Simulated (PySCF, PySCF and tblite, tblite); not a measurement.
# C₅H₉N: conformers and averaged spectra

Which conformers does C₅H₉N (`CC(C)CC#N`) populate, and what do their averaged NMR parameters look like?

Programs: PySCF 2.14.0 with density-fitted response routines of our own, and tblite 0.8.0. All values are computed, except where a source is named. Atoms count from 0 throughout.

## Step 1: The molecule as given

15 atoms, charge 0, multiplicity 1; geometry from: MMFF94s geometry.

Bonds of the start (Å): C0–C1 1.53, C0–H6 1.10, C0–H7 1.10, C0–H8 1.09, C1–C2 1.52, C1–C3 1.54, C1–H9 1.09, C2–H10 1.10, C2–H11 1.10, C2–H12 1.10, C3–C4 1.47, C3–H13 1.10, C3–H14 1.10, C4–N5 1.16.

## Step 2: GFN2-xTB relaxation, conformer 1

What the job is given:

```
{"job": {"xc": "GFN2-xTB", "basis": "xTB", "kind": "relax"}, "charge": 0, "multiplicity": 1}
C      0.376900     1.421000    -0.053600
C     -0.118500     0.015500    -0.404700
C     -1.632300    -0.046800    -0.322700
C      0.492600    -1.036600     0.536200
C      1.939000    -1.207800     0.344900
N      3.076700    -1.336800     0.172800
H      0.107900     1.697100     0.972500
H     -0.083100     2.165900    -0.716800
H      1.458900     1.508700    -0.160600
H      0.181400    -0.211700    -1.423500
H     -2.012100    -1.035800    -0.615100
H     -2.005700     0.169200     0.687300
H     -2.093300     0.689300    -0.998200
H      0.301000    -0.778900     1.587700
H      0.006100    -2.004300     0.371900
```

The run is started by

```bash
> OMP_NUM_THREADS=1 python ens_run.py task.json out
```

The driver reads the study from task.json and runs its stages one after another.

The log of the run:

```text
step      E/eV     max force
  0    -494.74348    1.910
  1    -494.72975    4.367
  2    -494.78308    0.446
  3    -494.78764    0.295
  4    -494.79253    0.254
  5    -494.79611    0.181
  6    -494.79708    0.077
  7    -494.79757    0.064
  8    -494.79793    0.071
  9    -494.79827    0.061
 10    -494.79864    0.057
 11    -494.79909    0.068
 12    -494.79960    0.091
 13    -494.80007    0.072
 14    -494.80044    0.051
 15    -494.80073    0.044
 16    -494.80101    0.050
 17    -494.80128    0.051
 18    -494.80150    0.037
 19    -494.80150    0.037
 20    -494.80158    0.052
 21    -494.80163    0.139
 22    -494.80178    0.025
 23    -494.80184    0.035
 24    -494.80199    0.052
 25    -494.80209    0.040
 26    -494.80223    0.029
 27    -494.80235    0.041
 28    -494.80247    0.042
 29    -494.80255    0.028
 30    -494.80262    0.024
 31    -494.80270    0.032
 32    -494.80277    0.032
 33    -494.80284    0.029
 34    -494.80293    0.025
 35    -494.80304    0.051
 36    -494.80316    0.059
 37    -494.80327    0.042
 38    -494.80336    0.024
 39    -494.80343    0.022
 40    -494.80350    0.029
 41    -494.80355    0.024
 42    -494.80360    0.015
 43    -494.80365    0.019
 44    -494.80368    0.021
 45    -494.80371    0.014
 46    -494.80373    0.010
 47    -494.80376    0.016
 48    -494.80378    0.018
 49    -494.80379    0.014
 50    -494.80381    0.010
 51    -494.80382    0.016
 52    -494.80385    0.022
 53    -494.80387    0.021
 54    -494.80389    0.012
 55    -494.80390    0.010
 56    -494.80392    0.015
 57    -494.80393    0.020
 58    -494.80395    0.016
 59    -494.80396    0.012
 60    -494.80398    0.012
 61    -494.80400    0.014
 62    -494.80401    0.011
 63    -494.80402    0.007
 64    -494.80402    0.007
 65    -494.80403    0.009
 66    -494.80403    0.009
 67    -494.80404    0.005
 68    -494.80404    0.006
 69    -494.80404    0.010
 70    -494.80405    0.014
 71    -494.80406    0.011
 72    -494.80406    0.006
 73    -494.80406    0.007
 74    -494.80407    0.011
 75    -494.80408    0.015
 76    -494.80408    0.011
 77    -494.80409    0.004
 78    -494.80409    0.004
 79    -494.80409    0.008
 80    -494.80410    0.010
 81    -494.80410    0.010
 82    -494.80411    0.008
 83    -494.80411    0.007
 84    -494.80412    0.009
 85    -494.80412    0.009
 86    -494.80413    0.024
 87    -494.80413    0.019
 88    -494.80413    0.006
 89    -494.80413    0.003
```

Relaxing gained 0.061 eV and moved the atoms by 0.07 Å on average (rms).

**GFN2-xTB relaxation, conformer 2**

What the job is given:

```
{"job": {"xc": "GFN2-xTB", "basis": "xTB", "kind": "relax"}, "charge": 0, "multiplicity": 1}
C     -0.649500     1.172600    -0.726700
C     -0.221100    -0.263800    -0.487300
C     -1.048600    -0.910800     0.632500
C      1.292300    -0.370600    -0.209600
C      1.723800     0.327400     1.021000
N      2.064100     0.885600     1.968800
H     -0.550900     1.797100     0.167600
H     -1.704000     1.212900    -1.024600
H     -0.061700     1.627600    -1.525900
H     -0.416600    -0.832100    -1.395800
H     -0.756000    -1.946900     0.797700
H     -0.969600    -0.367600     1.577300
H     -2.122500    -0.911500     0.361100
H      1.572200    -1.437300    -0.118600
H      1.843700     0.025500    -1.059400
```

The log of the run:

```text
step      E/eV     max force
  0    -494.72600    1.178
  1    -494.75776    1.607
  2    -494.74415    2.295
  3    -494.77521    0.253
  4    -494.77927    0.252
  5    -494.78549    0.191
  6    -494.78654    0.103
  7    -494.78816    0.163
  8    -494.78939    0.185
  9    -494.79076    0.116
 10    -494.79196    0.104
 11    -494.79323    0.120
 12    -494.79436    0.144
 13    -494.79521    0.087
 14    -494.79580    0.061
 15    -494.79632    0.074
 16    -494.79687    0.089
 17    -494.79743    0.082
 18    -494.79796    0.056
 19    -494.79846    0.057
 20    -494.79897    0.070
 21    -494.79944    0.059
 22    -494.79982    0.050
 23    -494.80012    0.041
 24    -494.80036    0.050
 25    -494.80053    0.038
 26    -494.80053    0.038
 27    -494.80057    0.078
 28    -494.80065    0.019
 29    -494.80068    0.016
 30    -494.80075    0.014
 31    -494.80078    0.014
 32    -494.80082    0.013
 33    -494.80086    0.016
 34    -494.80092    0.017
 35    -494.80097    0.021
 36    -494.80104    0.024
 37    -494.80112    0.024
 38    -494.80119    0.016
 39    -494.80123    0.014
 40    -494.80127    0.016
 41    -494.80130    0.017
 42    -494.80134    0.012
 43    -494.80136    0.010
 44    -494.80138    0.010
 45    -494.80139    0.012
 46    -494.80141    0.013
 47    -494.80144    0.012
 48    -494.80146    0.014
 49    -494.80149    0.013
 50    -494.80152    0.012
 51    -494.80154    0.009
 52    -494.80155    0.008
 53    -494.80156    0.005
 54    -494.80156    0.005
 55    -494.80157    0.003
```

The energy fell by 0.076 eV, and the atoms moved 0.07 Å (root mean square).

## Step 3: Shieldings, conformer 1: B97-2/pcSseg-1 in benzene

What the job is given:

```
{"job": {"xc": "B97-2", "basis": "pcSseg-1", "solvent": "benzene", "kind": "nmr", "pop": true}, "charge": 0, "multiplicity": 1}
C      0.397261     1.393782    -0.062498
C     -0.133081     0.006047    -0.411716
C     -1.654791    -0.035765    -0.306440
C      0.481064    -1.051733     0.522939
C      1.908331    -1.135034     0.357640
N      3.040699    -1.195025     0.211222
H      0.107538     1.669531     0.950066
H     -0.005486     2.136054    -0.747561
H      1.482883     1.417583    -0.129511
H      0.158377    -0.233351    -1.440669
H     -2.038058    -1.015250    -0.585041
H     -1.972909     0.182586     0.711345
H     -2.097639     0.704441    -0.968438
H      0.265871    -0.798703     1.565445
H      0.055525    -2.037175     0.311306
```

The log of the run:

```text
coarse grid: 12072 points
cycle   1  E = -250.4900661065  dE =  5.233e-01  |g| = 4.880e-01  |ddm| = 3.323e+00
cycle   2  E = -250.3830342512  dE =  1.070e-01  |g| = 8.596e-01  |ddm| = 1.119e+00
cycle   3  E = -250.5437692002  dE = -1.607e-01  |g| = 1.672e-01  |ddm| = 7.132e-01
cycle   4  E = -250.5502149842  dE = -6.446e-03  |g| = 3.094e-02  |ddm| = 1.319e-01
cycle   5  E = -250.5504188884  dE = -2.039e-04  |g| = 9.207e-03  |ddm| = 3.307e-02
cycle   6  E = -250.5504393607  dE = -2.047e-05  |g| = 1.644e-03  |ddm| = 8.834e-03
cycle   7  E = -250.5504399290  dE = -5.684e-07  |g| = 4.861e-04  |ddm| = 1.426e-03
final grid: 115384 points
cycle   8  E = -250.5777230692  dE = -6.230e-05  |g| = 2.619e-03  |ddm| = 2.850e-02
cycle   9  E = -250.5777216995  dE =  1.370e-06  |g| = 3.607e-03  |ddm| = 4.630e-03
cycle  10  E = -250.5777243914  dE = -2.692e-06  |g| = 1.150e-03  |ddm| = 3.135e-03
cycle  11  E = -250.5777246640  dE = -2.727e-07  |g| = 2.585e-04  |ddm| = 8.455e-04
cycle  12  E = -250.5777246789  dE = -1.483e-08  |g| = 5.279e-05  |ddm| = 2.274e-04
cycle  13  E = -250.5777246795  dE = -6.600e-10  |g| = 1.262e-05  |ddm| = 5.223e-05
converged SCF energy = -250.5777246795

GIAO shielding tensors (ppm)
atom      isotropic    diamagn.    paramagn.     s11        s22        s33       span
  0 C      162.886     248.995     -86.108    149.638    153.515    185.506     35.869
  1 C      153.985     247.091     -93.106    148.906    152.567    160.481     11.575
  2 C      161.542     247.190     -85.648    145.989    151.988    186.648     40.659
  3 C      160.421     250.231     -89.811    143.508    156.899    180.855     37.347
  4 C       61.952     260.040    -198.088    -56.031    -50.077    291.963    347.994
  5 N      -14.509     341.482    -355.991   -175.851   -169.207    301.530    477.382
  6 H       31.177      31.444      -0.267     28.223     28.788     36.519      8.295
  7 H       30.605      30.832      -0.227     26.468     28.052     37.296     10.828
  8 H       30.038      31.656      -1.619     25.215     29.264     35.633     10.419
  9 H       29.917      32.739      -2.822     26.765     28.101     34.884      8.119
 10 H       30.641      30.030       0.611     26.155     28.358     37.410     11.255
 11 H       31.069      30.616       0.453     27.713     29.121     36.373      8.660
 12 H       30.537      30.019       0.518     26.204     28.125     37.282     11.078
 13 H       29.919      29.992      -0.073     25.995     29.376     34.385      8.390
 14 H       29.401      29.114       0.287     23.981     29.112     35.110     11.129
```

Wall time 15 s (1 thread of Arm Neoverse V1, shared host); peak memory 0.81 GiB.

Key values: HOMO -8.94 eV, LUMO 0.82 eV; dipole 4.59 D.

## Step 4: Single-point energy, conformer 1: PBE0/def2-SVP in benzene

Changed since step 3:

```diff
@@ -1,2 +1,2 @@
-{"job": {"xc": "B97-2", "basis": "pcSseg-1", "solvent": "benzene", "kind": "nmr", "pop": true}, "charge": 0, "multiplicity": 1}
+{"job": {"xc": "PBE0", "basis": "def2-SVP", "solvent": "benzene", "kind": "sp"}, "charge": 0, "multiplicity": 1}
 C      0.397261     1.393782    -0.062498
```

The log of the run:

```text
coarse grid: 12072 points
cycle   1  E = -250.1173555603  dE =  5.212e-01  |g| = 4.632e-01  |ddm| = 3.891e+00
cycle   2  E = -250.0213817839  dE =  9.597e-02  |g| = 8.150e-01  |ddm| = 1.111e+00
cycle   3  E = -250.1680889599  dE = -1.467e-01  |g| = 1.396e-01  |ddm| = 6.731e-01
cycle   4  E = -250.1726787953  dE = -4.590e-03  |g| = 2.982e-02  |ddm| = 1.394e-01
cycle   5  E = -250.1728759678  dE = -1.972e-04  |g| = 7.819e-03  |ddm| = 3.742e-02
cycle   6  E = -250.1728916377  dE = -1.567e-05  |g| = 1.415e-03  |ddm| = 1.002e-02
cycle   7  E = -250.1728920668  dE = -4.291e-07  |g| = 4.283e-04  |ddm| = 1.652e-03
final grid: 115384 points
cycle   8  E = -250.2080965415  dE = -3.499e-05  |g| = 7.457e-03  |ddm| = 3.747e-02
cycle   9  E = -250.2080943652  dE =  2.176e-06  |g| = 8.041e-03  |ddm| = 1.619e-02
cycle  10  E = -250.2081113390  dE = -1.697e-05  |g| = 7.858e-04  |ddm| = 8.401e-03
cycle  11  E = -250.2081114600  dE = -1.210e-07  |g| = 3.564e-04  |ddm| = 9.882e-04
cycle  12  E = -250.2081114855  dE = -2.548e-08  |g| = 9.783e-05  |ddm| = 3.066e-04
cycle  13  E = -250.2081114877  dE = -2.156e-09  |g| = 2.112e-05  |ddm| = 9.221e-05
cycle  14  E = -250.2081114878  dE = -1.002e-10  |g| = 4.410e-06  |ddm| = 2.544e-05
converged SCF energy = -250.2081114878
```

It took 6.3 s on 1 thread of Arm Neoverse V1, shared host; peak memory 0.57 GiB.

Key values: HOMO -9.11 eV, LUMO 1.07 eV; dipole 4.39 D.

## Step 5: Shieldings, conformer 2: B97-2/pcSseg-1 in benzene

What the job is given:

```
{"job": {"xc": "B97-2", "basis": "pcSseg-1", "solvent": "benzene", "kind": "nmr", "pop": false}, "charge": 0, "multiplicity": 1}
C     -0.636574     1.171079    -0.724312
C     -0.229389    -0.283582    -0.505977
C     -1.035847    -0.909534     0.628582
C      1.278877    -0.379988    -0.209474
C      1.633967     0.331572     0.991074
N      1.911616     0.897854     1.944749
H     -0.444040     1.756226     0.172767
H     -1.696877     1.236005    -0.956996
H     -0.078153     1.610757    -1.548565
H     -0.418562    -0.846539    -1.427564
H     -0.761860    -1.953412     0.769406
H     -0.853869    -0.377195     1.560115
H     -2.099468    -0.862480     0.407011
H      1.572202    -1.426413    -0.084353
H      1.853563     0.043640    -1.038374
```

The log of the run:

```text
coarse grid: 12072 points
cycle   1  E = -250.4897955053  dE =  5.242e-01  |g| = 4.866e-01  |ddm| = 3.296e+00
cycle   2  E = -250.3860655142  dE =  1.037e-01  |g| = 8.488e-01  |ddm| = 1.078e+00
cycle   3  E = -250.5429894209  dE = -1.569e-01  |g| = 1.710e-01  |ddm| = 6.802e-01
cycle   4  E = -250.5496913691  dE = -6.702e-03  |g| = 3.131e-02  |ddm| = 1.342e-01
cycle   5  E = -250.5499013335  dE = -2.100e-04  |g| = 8.173e-03  |ddm| = 3.053e-02
cycle   6  E = -250.5499166808  dE = -1.535e-05  |g| = 2.011e-03  |ddm| = 7.747e-03
cycle   7  E = -250.5499175947  dE = -9.139e-07  |g| = 3.805e-04  |ddm| = 1.696e-03
final grid: 115384 points
cycle   8  E = -250.5772538515  dE = -6.160e-05  |g| = 2.304e-03  |ddm| = 3.298e-02
cycle   9  E = -250.5772530987  dE =  7.528e-07  |g| = 2.960e-03  |ddm| = 3.998e-03
cycle  10  E = -250.5772548323  dE = -1.734e-06  |g| = 1.090e-03  |ddm| = 2.623e-03
cycle  11  E = -250.5772550775  dE = -2.453e-07  |g| = 2.397e-04  |ddm| = 7.926e-04
cycle  12  E = -250.5772550903  dE = -1.271e-08  |g| = 4.958e-05  |ddm| = 1.897e-04
cycle  13  E = -250.5772550909  dE = -6.050e-10  |g| = 8.633e-06  |ddm| = 4.988e-05
converged SCF energy = -250.5772550909

GIAO shielding tensors (ppm)
atom      isotropic    diamagn.    paramagn.     s11        s22        s33       span
  0 C      163.409     248.918     -85.509    146.939    156.814    186.475     39.537
  1 C      156.237     246.722     -90.485    150.654    158.340    159.719      9.065
  2 C      163.418     248.922     -85.504    146.978    156.808    186.467     39.489
  3 C      160.349     250.291     -89.942    145.870    156.650    178.528     32.659
  4 C       63.417     261.476    -198.059    -51.618    -48.144    290.014    341.632
  5 N      -18.904     341.406    -360.310   -187.144   -174.684    305.117    492.261
  6 H       30.431      31.996      -1.566     26.740     29.959     34.592      7.852
  7 H       30.659      30.653       0.006     26.244     28.380     37.353     11.109
  8 H       30.741      30.751      -0.010     26.530     27.993     37.699     11.169
  9 H       29.905      31.962      -2.057     26.766     26.962     35.988      9.222
 10 H       30.741      30.755      -0.014     26.530     27.993     37.699     11.169
 11 H       30.431      32.000      -1.570     26.741     29.959     34.592      7.852
 12 H       30.658      30.655       0.003     26.244     28.379     37.353     11.109
 13 H       29.352      29.229       0.122     24.826     27.579     35.650     10.824
 14 H       29.350      29.227       0.123     24.828     27.577     35.645     10.817
```

Run time: 13 s. Hardware: 1 thread of Arm Neoverse V1, shared host; peak memory 0.86 GiB.

In short: HOMO -8.95 eV, LUMO 0.67 eV; dipole 4.50 D.

## Step 6: Single-point energy, conformer 2: PBE0/def2-SVP in benzene

Changed since step 5:

```diff
@@ -1,2 +1,2 @@
-{"job": {"xc": "B97-2", "basis": "pcSseg-1", "solvent": "benzene", "kind": "nmr", "pop": false}, "charge": 0, "multiplicity": 1}
+{"job": {"xc": "PBE0", "basis": "def2-SVP", "solvent": "benzene", "kind": "sp"}, "charge": 0, "multiplicity": 1}
 C     -0.636574     1.171079    -0.724312
```

The log of the run:

```text
coarse grid: 12072 points
cycle   1  E = -250.1174290890  dE =  5.221e-01  |g| = 4.610e-01  |ddm| = 3.880e+00
cycle   2  E = -250.0252217393  dE =  9.221e-02  |g| = 8.025e-01  |ddm| = 1.066e+00
cycle   3  E = -250.1674969445  dE = -1.423e-01  |g| = 1.437e-01  |ddm| = 6.521e-01
cycle   4  E = -250.1723351643  dE = -4.838e-03  |g| = 2.994e-02  |ddm| = 1.435e-01
cycle   5  E = -250.1725346601  dE = -1.995e-04  |g| = 6.947e-03  |ddm| = 3.450e-02
cycle   6  E = -250.1725464813  dE = -1.182e-05  |g| = 1.676e-03  |ddm| = 8.927e-03
cycle   7  E = -250.1725471247  dE = -6.433e-07  |g| = 3.444e-04  |ddm| = 1.918e-03
final grid: 115384 points
cycle   8  E = -250.2078923028  dE = -3.614e-05  |g| = 7.148e-03  |ddm| = 4.497e-02
cycle   9  E = -250.2078903188  dE =  1.984e-06  |g| = 7.711e-03  |ddm| = 1.550e-02
cycle  10  E = -250.2079058863  dE = -1.557e-05  |g| = 7.253e-04  |ddm| = 8.010e-03
cycle  11  E = -250.2079059784  dE = -9.202e-08  |g| = 3.785e-04  |ddm| = 9.255e-04
cycle  12  E = -250.2079060074  dE = -2.905e-08  |g| = 9.991e-05  |ddm| = 3.134e-04
cycle  13  E = -250.2079060096  dE = -2.238e-09  |g| = 2.382e-05  |ddm| = 1.027e-04
cycle  14  E = -250.2079060098  dE = -1.331e-10  |g| = 3.425e-06  |ddm| = 2.704e-05
converged SCF energy = -250.2079060098
```

It took 6.5 s on 1 thread of Arm Neoverse V1, shared host; peak memory 0.58 GiB.

Key values: HOMO -9.13 eV, LUMO 0.94 eV; dipole 4.30 D.

## Step 7: Averages: properties at B97-2/pcSseg-1 in benzene

What the job is given:

```
{"job": {"study": "conf", "smiles": "CC(C)CC#N", "search": {"seed": 3339, "n_embed": 60, "ff_keep": 14, "window": 3.0, "nmax": 10, "temps": [250, 273.15, 298.15, 323.15, 373.15], "t_ref": 298.15, "order": 0.001}, "level": {"nmr": {"xc": "B97-2", "basis": "pcSseg-1", "solvent": "benzene"}, "sp": {"xc": "PBE0", "basis": "def2-SVP", "solvent": "benzene"}}, "kind": "conf"}, "charge": 0, "multiplicity": 1}
C      0.397261     1.393782    -0.062498
C     -0.133081     0.006047    -0.411716
C     -1.654791    -0.035765    -0.306440
C      0.481064    -1.051733     0.522939
C      1.908331    -1.135034     0.357640
N      3.040699    -1.195025     0.211222
H      0.107538     1.669531     0.950066
H     -0.005486     2.136054    -0.747561
H      1.482883     1.417583    -0.129511
H      0.158377    -0.233351    -1.440669
H     -2.038058    -1.015250    -0.585041
H     -1.972909     0.182586     0.711345
H     -2.097639     0.704441    -0.968438
H      0.265871    -0.798703     1.565445
H      0.055525    -2.037175     0.311306
```

The log of the run:

```text
conformer  sym    E(xTB)   E(DFT)   G(298.15 K)  weight  dipole/D
    1     C1      0.000    0.082    0.000   0.6676    4.393
    2     Cs      0.059    0.000    0.413   0.3324    4.299

mean shielding (ppm) by class
class atoms           250 K   273.15 K   298.15 K   323.15 K   373.15 K
  0 C  0,2          162.617    162.615    162.613    162.611    162.608
  1 C  1            154.742    154.737    154.733     154.73    154.725
  2 C  3            160.397    160.397    160.397    160.397    160.397
  3 C  4             62.444     62.441     62.439     62.437     62.433
  4 N  5            -15.986    -15.978     -15.97    -15.963    -15.953
  5 H  6,7,8         30.655     30.655     30.655     30.655     30.656
  6 H  9             29.913     29.913     29.913     29.913     29.913
  7 H  13,14         29.556     29.557     29.557     29.558     29.558
```

The search (ETKDG and KDG, MMFF94s, GFN2-xTB) embedded 60 structures, kept 2 distinct ones after the force field and 2 after xTB; 2 were carried on (window 3.0 kcal/mol at the search's own energies). Energies: PBE0/def2-SVP in benzene with D3(BJ).

Conformer by conformer (298 K):

```
no.  group  mirror pair  ΔE xTB  ΔE DFT    ΔG  weight (%)  μ (D)  C0–C1–C3–C4 (°)     A, B, C (GHz)
  1     C1          yes    0.00    0.08  0.00        66.8   4.39              -63  7.44, 2.15, 1.80
  2     Cs           no    0.06    0.00  0.41        33.2   4.30               62  5.35, 2.52, 2.33
```

Energies in kcal/mol. ΔG holds xTB vibrations and rotation, symmetry numbers and mirror pairs.

Weights (%) by temperature:

```
no.  250 K  273 K  298 K  323 K  373 K
  1   66.4   66.6   66.8   66.9   67.1
  2   33.6   33.4   33.2   33.1   32.9
```

How the weights hang on the way they are made:

```
                      scheme    1   2  mean μ (D)
             DFT free energy   67  33        4.36
DFT energy, symmetry counted   64  36        4.36
            DFT energy alone   47  53        4.34
xTB energy, symmetry counted   69  31        4.36
             xTB free energy   72  28        4.37
       lowest conformer only  100   0        4.39
               equal weights   50  50        4.35
```

Shifts against references run at the same level (1H TMS 31.81, 13C TMS 186.6 ppm of shielding), by class of atoms, at 298 K:

```
                atoms                            environment      no. 1      no. 2    average
                   C4                         nitrile carbon      124.6      123.2      124.2
                   C1                                 sp3 CH       32.6       30.4       31.9
                   C3                 sp3 CH2 α to a nitrile       26.2       26.2       26.2
               C0, C2                          methyl carbon       24.4       23.2       24.0
             H13, H14  hydrogen on an sp3 CH2 α to a nitrile       2.15       2.46       2.25
                   H9                  hydrogen on an sp3 CH       1.89       1.91       1.90
H6, H7, H8 and 3 more            hydrogen on a methyl carbon       1.13       1.20       1.16
                   N5                       nitrile nitrogen  -14.5 (σ)  -18.9 (σ)  -16.0 (σ)
```

Effective distances for nuclear Overhauser effects, ⟨r⁻⁶⟩^(−1/6) over all pairs of two classes (Å): H6···H9 2.60; H9···H13 2.61; H6···H13 3.04.

(Continued in part 2 of 2.)
